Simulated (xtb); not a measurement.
# One shape, several levels: C3H2F2 (SMILES C#CC(F)F)

We compute a comparison of 3 runs (GFN-FF, GFN2-xTB, GFN0-xTB) of C3H2F2. 

Program for the calculation: xtb 6.7.1.

## 1. The molecule

The species is C3H2F2 (7 atoms), meant as a singlet with charge 0. As SMILES, `C#CC(F)F`. Geometry: relaxed at GFN2-xTB.

Bond lengths: C1–C2 1.196 Å, C2–C3 1.455 Å, C3–F4 1.357 Å, C3–F5 1.357 Å, C1–H6 1.050 Å, C3–H7 1.105 Å. Angles: C1–C2–C3 178.0°, C2–C3–F4 111.2°, C2–C3–F5 111.2°, F4–C3–F5 106.5°, C2–C1–H6 178.6°, C2–C3–H7 111.9°, F4–C3–H7 107.9°, F5–C3–H7 107.9°.

## 2. Energy and forces at GFN-FF (run 1)

.CHRG reads:

```
0
```

.UHF reads:

```
0
```

start.xyz reads:

```xyz
7
C3H2F2
C     -1.07936000     1.02439000     0.89128000
C     -0.32165000     0.35676000     0.25047000
C      0.58684000    -0.49572000    -0.50123000
F     -0.08420000    -1.48882000    -1.13724000
F      1.48389000    -1.10028000     0.31783000
H     -1.73704000     1.63093000     1.44047000
H      1.15153000     0.07274000    -1.26158000
```

Started as:

```
$ xtb --gfnff --grad -- start.xyz > out.txt 2> xtb.err
```

Standard output:

```text
* xtb version 6.7.1
[...]
         ::                     SUMMARY                     ::
         :::::::::::::::::::::::::::::::::::::::::::::::::::::
         :: total energy              -1.270305002211 Eh    ::
         :: gradient norm              0.058297167932 Eh/a0 ::
         ::.................................................::
         :: bond energy               -1.308992310936 Eh    ::
         :: angle energy               0.000543617417 Eh    ::
         :: torsion energy             0.000000000000 Eh    ::
         :: repulsion energy           0.075114112674 Eh    ::
         :: electrostat energy        -0.036245915966 Eh    ::
         :: dispersion energy         -0.002049231542 Eh    ::
         :: HB energy                  0.000000000000 Eh    ::
         :: XB energy                  0.000000000000 Eh    ::
         :: bonded atm energy          0.001324726143 Eh    ::
         :: external energy            0.000000000000 Eh    ::
         :: add. restraining           0.000000000000 Eh    ::
         :: total charge              -0.000000000000 e     ::
[...]
molecular dipole:
                 x           y           z       tot (Debye)
 q only:       -0.527       1.319       0.217       3.652
           -------------------------------------------------
          | TOTAL ENERGY               -1.270305002211 Eh   |
          | GRADIENT NORM               0.058297167932 Eh/α |
           -------------------------------------------------
########################################################################
[WARNING] Runtime exception occurred
-1- gfnff_setup: Could not read topology file.
########################################################################
[...]
```

Standard error:

```text
normal termination of xtb
```

It took 0.017 s on 1 thread of AMD EPYC 9R45 (Zen 5), shared host.

## 3. Energy and forces at GFN2-xTB (run 2)

struc.tmol reads:

```
$coord
     -2.039694789876      1.935816544805      1.684275100356  c
     -0.607830407986      0.674178692221      0.473319702435  c
      1.108966878975     -0.936775034499     -0.947187425446  c
     -0.159114939693     -2.813462048865     -2.149072137969  f
      2.804145699071     -2.079227860403      0.600611654190  f
     -3.282529867520      3.082011028436      2.722093790740  h
      2.176076324290      0.137458678305     -2.384040684305  h
$end
```

Started as:

```
$ xtb struc.tmol --gfn 2 --grad --json --parallel 1 > xtb.out 2> xtb.err
```

Standard output (excerpt; [...] marks lines left out):

```text
* xtb version 6.7.1
[...]
          :  # basis functions                  22          :
[...]
          :  # electrons                        28          :
[...]
          :  Hamiltonian                  GFN2-xTB          :
[...]
          :  net charge                          0          :
          :  unpaired electrons                  0          :
[...]
   *** convergence criteria satisfied after 10 iterations ***
[...]
         ::                     SUMMARY                     ::
         :::::::::::::::::::::::::::::::::::::::::::::::::::::
         :: total energy             -16.822601862293 Eh    ::
         :: gradient norm              0.000285876930 Eh/a0 ::
         :: HOMO-LUMO gap              6.731956234347 eV    ::
         ::.................................................::
         :: SCC energy               -17.014866669167 Eh    ::
         :: -> isotropic ES            0.029208318147 Eh    ::
         :: -> anisotropic ES         -0.000499037656 Eh    ::
         :: -> anisotropic XC         -0.002358376394 Eh    ::
         :: -> dispersion             -0.002743690963 Eh    ::
         :: repulsion energy           0.192264806875 Eh    ::
         :: add. restraining           0.000000000000 Eh    ::
         :: total charge               0.000000000000 e     ::
         :::::::::::::::::::::::::::::::::::::::::::::::::::::
[...]
        14        2.0000           -0.4613695             -12.5545 (HOMO)
        15                         -0.2139746              -5.8225 (LUMO)
[...]
molecular dipole:
                 x           y           z       tot (Debye)
 q only:       -0.298       0.998       0.055
   full:       -0.282       1.131       0.003       2.962
molecular quadrupole (traceless):
[...]
          | TOTAL ENERGY              -16.822601862293 Eh   |
          | GRADIENT NORM               0.000285876930 Eh/α |
          | HOMO-LUMO GAP               6.731956234347 eV   |
           -------------------------------------------------
[...]
```

Standard error:

```text
normal termination of xtb
```

Run time: 0.025 s. Hardware: 1 thread of AMD EPYC 9R45 (Zen 5), shared host.

## 4. Energy and forces at GFN0-xTB (run 3)

coord reads:

```
$coord
     -2.039694789876      1.935816544805      1.684275100356  c
     -0.607830407986      0.674178692221      0.473319702435  c
      1.108966878975     -0.936775034499     -0.947187425446  c
     -0.159114939693     -2.813462048865     -2.149072137969  f
      2.804145699071     -2.079227860403      0.600611654190  f
     -3.282529867520      3.082011028436      2.722093790740  h
      2.176076324290      0.137458678305     -2.384040684305  h
$end
```

Started as:

```
$ xtb coord --gfn 0 -c 0 --grad | tee run.log
```

Standard output (excerpt; [...] marks lines left out):

```text
* xtb version 6.7.1
[...]
          :  # basis functions                  24          :
[...]
          :  # electrons                        28          :
[...]
 Zeroth order Hamiltonian       ...        0 min,  0.000 sec ( 17.503%)
[...]
         ::                     SUMMARY                     ::
         :::::::::::::::::::::::::::::::::::::::::::::::::::::
         :: total energy             -15.122894376981 Eh    ::
         :: gradient norm              0.024742319401 Eh/a0 ::
         :: HOMO-LUMO gap              5.645567084609 eV    ::
         ::.................................................::
         :: H0 energy                -15.239580806945 Eh    ::
         :: repulsion energy           0.200158245364 Eh    ::
         :: electrostat energy        -0.057069975157 Eh    ::
         :: -> Gsolv                   0.000000000000 Eh    ::
         ::    -> Gsasa                0.000000000000 Eh    ::
         ::    -> Gshift               0.000000000000 Eh    ::
         :: dispersion energy         -0.001297316074 Eh    ::
         :: short-range corr.         -0.025104524168 Eh    ::
         :: add. restraining           0.000000000000 Eh    ::
         :: total charge               0.000000000000 e     ::
         :::::::::::::::::::::::::::::::::::::::::::::::::::::
[...]
        14        2.0000           -0.4277702             -11.6402 (HOMO)
        15                         -0.2202994              -5.9947 (LUMO)
[...]
     #   Z sym  total        # sym  WBO       # sym  WBO       # sym  WBO
 ---------------------------------------------------------------------------
     1   6 c    3.971 --     2 c    2.912     6 h    0.966
     2   6 c    3.945 --     1 c    2.912     3 c    0.998
     3   6 c    3.771 --     2 c    0.998     7 h    0.947     4 f    0.895
                             5 f    0.895
     4   9 f    1.006 --     3 c    0.895
     5   9 f    1.006 --     3 c    0.895
     6   1 h    0.985 --     1 c    0.966
     7   1 h    1.038 --     3 c    0.947
 ---------------------------------------------------------------------------
[...]
          | TOTAL ENERGY              -15.122894376981 Eh   |
          | GRADIENT NORM               0.024742319401 Eh/α |
          | HOMO-LUMO GAP               5.645567084609 eV   |
           -------------------------------------------------
[...]
```

Standard error:

```text
normal termination of xtb
```

Run time: 0.021 s. Hardware: 1 thread of AMD EPYC 9R45 (Zen 5), shared host.

## 5. All runs side by side

| run | level | energy (Eh) | dipole moment (D) | dispersion energy (kJ/mol) | largest force (eV/Å) | wall time |
| --- | --- | --- | --- | --- | --- | --- |
| 1 | GFN-FF | -1.270305 | 3.65 | -5.38 | 2.388 | 0.017 s |
| 2 | GFN2-xTB | -16.822602 | 2.96 | -7.20 | 0.011 | 0.025 s |
| 3 | GFN0-xTB | -15.122894 | 2.30 | -3.41 | 0.676 | 0.021 s |

## 6. Summary of results

| quantity | value |
| --- | --- |
| run 3: total energy | -15.12289 Eh |
| run 3: dipole moment | 2.30 D |
| run 3: HOMO energy | -11.64 eV |
| run 3: LUMO energy | -5.99 eV |
| run 3: HOMO–LUMO gap | 5.65 eV |
| run 3: dispersion energy | -3.41 kJ/mol |
| run 3: largest force on an atom | 0.676 eV/Å |
| run 3: mean polarisability (D4 model) | 37.4 bohr³ |

The dipole moment runs from 2.30 D (GFN0-xTB) to 3.65 D (GFN-FF). All runs together took 0.063 s, the longest 0.025 s.
